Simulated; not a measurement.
Input file for C$_{2}$H$_{2}$FNO, SMILES `N#COCF`:

```yaml
crystal:
  periodic: [false, false, false]
  atoms:
    - {symbol: N, position_ang: [-1.266137, 2.020637, 0.781368]}
    - {symbol: C, position_ang: [-0.387551, 1.347719, 0.454851]}
    - {symbol: O, position_ang: [0.605414, 0.617384, 0.094808]}
    - {symbol: C, position_ang: [0.252928, -0.730276, -0.253725]}
    - {symbol: F, position_ang: [1.404739, -1.326322, -0.575261]}
    - {symbol: H, position_ang: [-0.415356, -0.711185, -1.118190]}
    - {symbol: H, position_ang: [-0.194047, -1.217967, 0.616148]}
basis:
  gaussian: {orbitals: def2-TZVPP}
correlation: {method: ccsd_t}
```

```sh
$ dft run in.yaml --threads 2 --pin off --events-out ev --progress --plain --max-ram 22528MiB --backend cuda --devices 0, --max-vram 18GiB
```

Output of the program, abridged:

```
Functional definition: HF
1158 factors; integrals over basis functions are off by at most 8.5e-4 eV
mean field evaluation 1: about -8315.0711 eV, gradient 4.3e1 eV
mean field evaluation 2: about -8315.3894 eV, gradient 4.3e1 eV
mean field evaluation 4: about -8319.3381 eV, gradient 5.1e0 eV
mean field evaluation 8: about -8319.4386 eV, gradient 5.5e-1 eV
mean field -8319.44027695 eV, -305.7337910587 hartree, gradient 5.5e-6 eV, S^2 0.000000; 0 other end points of the search recorded, 0 dependent functions left out
5 core orbitals not correlated: weight in the atoms' cores, before any rotation towards them, 1.000 or more for the frozen orbitals, at most 0.000 for the correlated occupied ones
reference -8319.44027695 eV, -305.7337910587 hartree; 14, 14 occupied and 164, 164 virtual orbitals, 1158 factors
second order -26.61618893 eV of doubles, -0.00000000 eV of singles
cycle   1  -26.02029089 eV  change    6.0e-1 eV  update   1.2e-1
cycle   2  -26.70811082 eV  change   -6.9e-1 eV  update   3.7e-2
cycle   3  -26.86338136 eV  change   -1.6e-1 eV  update   1.7e-2
cycle   4  -26.84958198 eV  change    1.4e-2 eV  update   4.0e-3
cycle   5  -26.84924227 eV  change    3.4e-4 eV  update   1.7e-3
cycle   6  -26.85106160 eV  change   -1.8e-3 eV  update   4.8e-4
cycle   7  -26.85098340 eV  change    7.8e-5 eV  update   1.8e-4
cycle   8  -26.85089386 eV  change    9.0e-5 eV  update   6.5e-5
cycle   9  -26.85091337 eV  change   -2.0e-5 eV  update   2.4e-5
perturbative correction -1.12367481 eV, -0.0412942875 hartree
Total energy: -8347.41486512 eV, -306.7618382123 hartree
```

It took 2.3 s on 2 threads of an AMD EPYC 7R13 on a shared host and a share of an NVIDIA H100 80 GB, with 0.77 GiB of host memory at the peak.

Correlation energy per correlated electron: -0.999 eV. T1 diagnostic: 0.0135.
